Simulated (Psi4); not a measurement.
C$_{2}$H$_{3}$O, charge -1, singlet, geometry from GFN2-xTB of the parent state (a state made from the parent by changing its charge) (a gas-phase anion, which may not be bound at this level).

Input for Psi4:
```
memory 2 GB

molecule {
-1 1
C     0.01087352    0.76232142   -0.35451736
O     0.03604346    0.06301074    0.80368470
C     0.04678985   -0.68289431   -0.41305190
H    -0.76746590    1.46394712   -0.59035908
H    -0.84981573   -1.26718433   -0.59441867
H     0.98295372   -1.17741137   -0.63928419
}

set {
  basis 3-21g
}

energy('mp2')
print_variables()
```

Task: What does this run give for the total energy, nuclear repulsion energy, MP2 correlation energy, number of basis functions?

Result: 
total energy: -151.551720 Ha
nuclear repulsion energy: 69.4291 Eh
MP2 correlation energy: -0.2907 Eh
number of basis functions: 33

A gas-phase anion may not be bound at this level; its values then depend on the basis.
